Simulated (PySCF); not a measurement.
# [SiH5]− (SMILES [H][Si-]([H])([H])([H])[H]) at BCCD(T)/STO-3G

What is the energy change on altering one bond length of [SiH5]− at BCCD(T)/STO-3G? The job is set up through a Python script.

Program for the calculation: PySCF 2.14.0.

9 further runs of the same task are left out: 9 set aside as unsound or not needed.

## (1) Starting point

The species is [SiH5]− (6 atoms), meant as a singlet with charge -1. As SMILES, `[H][Si-]([H])([H])([H])[H]`. Geometry: relaxed at GFN2-xTB.

Bond lengths: Si1–H2 1.639 Å, Si1–H3 1.644 Å, Si1–H4 1.491 Å, Si1–H5 1.491 Å, Si1–H6 1.491 Å. Angles: H2–Si1–H3 179.9°, H2–Si1–H4 90.0°, H2–Si1–H5 90.0°, H2–Si1–H6 90.1°, H3–Si1–H4 89.9°, H3–Si1–H5 90.0°, H3–Si1–H6 90.0°, H4–Si1–H5 120.1°, H4–Si1–H6 120.0°, H5–Si1–H6 120.0°.

## (2) The energy at BCCD(T)/STO-3G

The input, run.py:

```python
from pyscf import gto, cc
from pyscf.cc.bccd import bccd_kernel_

molecule = gto.Mole()
molecule.atom = '''
Si    -0.000240     0.000230     0.001470
H     -0.019890    -0.007790     1.639910
H      0.021790     0.007860    -1.642440
H      1.490630     0.011850     0.019200
H     -0.757550     1.285100    -0.002620
H     -0.734730    -1.297250    -0.015520
'''
molecule.max_memory = 1860
molecule.verbose = 3
molecule.charge = -1
molecule.spin = 0
molecule.basis = 'sto-3g'
molecule.build()

mf = molecule.RHF()
mf.conv_tol = 1e-10
mf.kernel()
if not mf.converged:
    mf = mf.newton().run(mf.mo_coeff, mf.mo_occ)

mycc = cc.CCSD(mf, frozen=5).run()
mycc = bccd_kernel_(mycc, diis=True)
e_t = mycc.ccsd_t()
energy = mycc.e_tot + e_t
print('E(%s) = %.9f' % ('BCCD(T)', energy))
```

The run is started by

```bash
$ OMP_NUM_THREADS=1 python run.py
```

The log of the run:

```text
converged SCF energy = -288.202566137322
E(CCSD) = -288.277869749357  E_corr = -0.07530361203497489
BCCD loop starts.

******** <class 'pyscf.cc.ccsd.CCSD'> ********
CC2 = 0
CCSD nocc = 5, nmo = 9
frozen orbitals 5
max_cycle = 50
direct = 0
conv_tol = 1e-07
conv_tol_normt = 1e-05
diis_space = 6
diis_start_cycle = 0
diis_start_energy_diff = 1e+09
Init E_corr(CCSD) = -0.0750680043276509
cycle = 1  E_corr(CCSD) = -0.0767473228706949  dE = -0.00167931854  norm(t1,t2) = 0.0214287
cycle = 2  E_corr(CCSD) = -0.0765053615506965  dE = 0.00024196132  norm(t1,t2) = 0.00366089
cycle = 3  E_corr(CCSD) = -0.0763106767941343  dE = 0.000194684757  norm(t1,t2) = 0.00118449
cycle = 4  E_corr(CCSD) = -0.0762567847723825  dE = 5.38920218e-05  norm(t1,t2) = 0.000280082
cycle = 5  E_corr(CCSD) = -0.0762579076335051  dE = -1.12286112e-06  norm(t1,t2) = 6.19418e-05
cycle = 6  E_corr(CCSD) = -0.0762598060828229  dE = -1.89844932e-06  norm(t1,t2) = 1.72331e-05
cycle = 7  E_corr(CCSD) = -0.0762598329017544  dE = -2.68189315e-08  norm(t1,t2) = 2.83225e-06
CCSD converged
E(CCSD) = -288.277765309592  E_corr = -0.07625983290175441
BCC iter:    0  E:    -288.277765309592  dE:    1.044e-04  |t1|:    2.919e-03

******** <class 'pyscf.cc.ccsd.CCSD'> ********
CC2 = 0
CCSD nocc = 5, nmo = 9
frozen orbitals 5
max_cycle = 50
direct = 0
conv_tol = 1e-07
conv_tol_normt = 1e-05
diis_space = 6
diis_start_cycle = 0
diis_start_energy_diff = 1e+09
Init E_corr(CCSD) = -0.0761496273042248
cycle = 1  E_corr(CCSD) = -0.0759828019366769  dE = 0.000166825368  norm(t1,t2) = 0.00245234
cycle = 2  E_corr(CCSD) = -0.0760128780947463  dE = -3.00761581e-05  norm(t1,t2) = 0.000414796
cycle = 3  E_corr(CCSD) = -0.0760359195990595  dE = -2.30415043e-05  norm(t1,t2) = 0.000125238
cycle = 4  E_corr(CCSD) = -0.076042039231246  dE = -6.11963219e-06  norm(t1,t2) = 2.63851e-05
cycle = 5  E_corr(CCSD) = -0.0760420250190723  dE = 1.42121737e-08  norm(t1,t2) = 5.66113e-06
CCSD converged
E(CCSD) = -288.2777772320208  E_corr = -0.0760420250190723
BCC iter:    1  E:    -288.277777232021  dE:   -1.192e-05  |t1|:    2.522e-05

******** <class 'pyscf.cc.ccsd.CCSD'> ********
CC2 = 0
CCSD nocc = 5, nmo = 9
frozen orbitals 5
max_cycle = 50
direct = 0
conv_tol = 1e-07
conv_tol_normt = 1e-05
diis_space = 6
diis_start_cycle = 0
diis_start_energy_diff = 1e+09
Init E_corr(CCSD) = -0.0760424055109414
cycle = 1  E_corr(CCSD) = -0.0760430001266729  dE = -5.94615732e-07  norm(t1,t2) = 2.1859e-05
cycle = 2  E_corr(CCSD) = -0.0760428568268029  dE = 1.4329987e-07  norm(t1,t2) = 4.66496e-06
cycle = 3  E_corr(CCSD) = -0.0760427481864714  dE = 1.08640332e-07  norm(t1,t2) = 1.55406e-06
cycle = 4  E_corr(CCSD) = -0.0760427329323927  dE = 1.52540787e-08  norm(t1,t2) = 3.50516e-07
CCSD converged
E(CCSD) = -288.2777770524661  E_corr = -0.07604273293239271
BCC iter:    2  E:    -288.277777052466  dE:    1.796e-07  |t1|:    3.382e-06
CCSD(T) correction = -0.000771896669700385
E(BCCD(T)) = -288.278548949
```

Run time: 0.66 s. Hardware: 1 thread of Arm Neoverse V2, shared host; peak memory 0.12 GiB.

## (3) The distorted shape

The input, start.xyz:

```xyz
6

Si    -0.298389    -0.002094    -0.002076
H     -0.318039    -0.010114     1.636364
H     -0.276359     0.005536    -1.645986
H      1.490630     0.011850     0.019200
H     -1.055699     1.282776    -0.006166
H     -1.032879    -1.299574    -0.019066
```

The input, calc.py:

```python
from pyscf import gto, cc
from pyscf.cc.bccd import bccd_kernel_

mol = gto.M(
    atom='start.xyz',
    spin=0,
    verbose=3,
    max_memory=1860,
    basis='sto-3g',
    charge=-1,
)

mf = mol.RHF()
mf.conv_tol = 1e-10
mf.kernel()
if not mf.converged:
    mf = mf.newton().run(mf.mo_coeff, mf.mo_occ)

mycc = cc.CCSD(mf, frozen=5).run()
mycc = bccd_kernel_(mycc, diis=True)
e_t = mycc.ccsd_t()
energy = mycc.e_tot + e_t
print('E = %.10f Eh' % energy)
```

The run is started by

```bash
$ OMP_NUM_THREADS=1 python calc.py
```

The log of the run:

```text
converged SCF energy = -288.169642546688
E(CCSD) = -288.2553314651797  E_corr = -0.08568891849204398
BCCD loop starts.

******** <class 'pyscf.cc.ccsd.CCSD'> ********
CC2 = 0
CCSD nocc = 5, nmo = 9
frozen orbitals 5
max_cycle = 50
direct = 0
conv_tol = 1e-07
conv_tol_normt = 1e-05
diis_space = 6
diis_start_cycle = 0
diis_start_energy_diff = 1e+09
Init E_corr(CCSD) = -0.0853087222049361
cycle = 1  E_corr(CCSD) = -0.0877524533843185  dE = -0.00244373118  norm(t1,t2) = 0.0272786
cycle = 2  E_corr(CCSD) = -0.0874223673992943  dE = 0.000330085985  norm(t1,t2) = 0.0045079
cycle = 3  E_corr(CCSD) = -0.0871546928122036  dE = 0.000267674587  norm(t1,t2) = 0.00151793
cycle = 4  E_corr(CCSD) = -0.0870693429728283  dE = 8.53498394e-05  norm(t1,t2) = 0.000427039
cycle = 5  E_corr(CCSD) = -0.0870701377334458  dE = -7.94760617e-07  norm(t1,t2) = 0.000116793
cycle = 6  E_corr(CCSD) = -0.0870735921564136  dE = -3.45442297e-06  norm(t1,t2) = 3.595e-05
cycle = 7  E_corr(CCSD) = -0.0870737328543449  dE = -1.40697931e-07  norm(t1,t2) = 5.67208e-06
cycle = 8  E_corr(CCSD) = -0.0870736452848607  dE = 8.75694842e-08  norm(t1,t2) = 1.11693e-06
CCSD converged
E(CCSD) = -288.2551792250036  E_corr = -0.08707364528486071
BCC iter:    0  E:    -288.255179225004  dE:    1.522e-04  |t1|:    4.179e-03

******** <class 'pyscf.cc.ccsd.CCSD'> ********
CC2 = 0
CCSD nocc = 5, nmo = 9
frozen orbitals 5
max_cycle = 50
direct = 0
conv_tol = 1e-07
conv_tol_normt = 1e-05
diis_space = 6
diis_start_cycle = 0
diis_start_energy_diff = 1e+09
Init E_corr(CCSD) = -0.0868959730402899
cycle = 1  E_corr(CCSD) = -0.0866288111702527  dE = 0.00026716187  norm(t1,t2) = 0.00360408
cycle = 2  E_corr(CCSD) = -0.0866764734216081  dE = -4.76622514e-05  norm(t1,t2) = 0.000564523
cycle = 3  E_corr(CCSD) = -0.0867125750969629  dE = -3.61016754e-05  norm(t1,t2) = 0.000169606
cycle = 4  E_corr(CCSD) = -0.0867227132844683  dE = -1.01381875e-05  norm(t1,t2) = 3.48896e-05
cycle = 5  E_corr(CCSD) = -0.0867230521817017  dE = -3.38897233e-07  norm(t1,t2) = 7.08607e-06
cycle = 6  E_corr(CCSD) = -0.0867230685765518  dE = -1.63948502e-08  norm(t1,t2) = 2.58793e-06
CCSD converged
E(CCSD) = -288.2551999794419  E_corr = -0.08672306857655185
BCC iter:    1  E:    -288.255199979442  dE:   -2.075e-05  |t1|:    8.721e-05

******** <class 'pyscf.cc.ccsd.CCSD'> ********
CC2 = 0
CCSD nocc = 5, nmo = 9
frozen orbitals 5
max_cycle = 50
direct = 0
conv_tol = 1e-07
conv_tol_normt = 1e-05
diis_space = 6
diis_start_cycle = 0
diis_start_energy_diff = 1e+09
Init E_corr(CCSD) = -0.086724842393749
cycle = 1  E_corr(CCSD) = -0.086728249405377  dE = -3.40701163e-06  norm(t1,t2) = 7.61852e-05
cycle = 2  E_corr(CCSD) = -0.0867277510216802  dE = 4.98383697e-07  norm(t1,t2) = 1.39266e-05
cycle = 3  E_corr(CCSD) = -0.0867272654089478  dE = 4.85612732e-07  norm(t1,t2) = 5.07875e-06
cycle = 4  E_corr(CCSD) = -0.0867271433980289  dE = 1.22010919e-07  norm(t1,t2) = 1.10648e-06
cycle = 5  E_corr(CCSD) = -0.0867271375429145  dE = 5.85511437e-09  norm(t1,t2) = 1.995e-07
CCSD converged
E(CCSD) = -288.2551997802304  E_corr = -0.0867271375429145
BCC iter:    2  E:    -288.255199780230  dE:    1.992e-07  |t1|:    8.590e-06
CCSD(T) correction = -0.00104200820625516
E = -288.2562417884 Eh
```

Wall time 0.64 s (1 thread of Arm Neoverse V2, shared host); peak memory 0.12 GiB.

## (4) Summary of results

At BCCD(T)/STO-3G, 5 core orbitals frozen:

```
                                                          quantity          value
                                         first shape: total energy  -288.27855 Eh
          first shape: correlation energy (5 core orbitals frozen)      -76.0 mEh
                                       first shape: (T) correction      -0.77 mEh
                                     distorted shape: total energy  -288.25624 Eh
      distorted shape: correlation energy (5 core orbitals frozen)      -86.6 mEh
                                   distorted shape: (T) correction      -1.04 mEh
energy change with the Si1–H4 bond stretched from 1.491 to 1.789 Å       0.607 eV
```

**Reading.** With the Si1–H4 bond stretched from 1.491 to 1.789 Å the energy rises by 0.61 eV (14.0 kcal/mol). The first shape isn't relaxed at this level, so the change isn't measured from a minimum. The minimal basis adds a large error of its own. The triples (first shape) make up 1.0 % of the correlation energy. The triples (distorted shape) make up 1.2 % of the correlation energy.
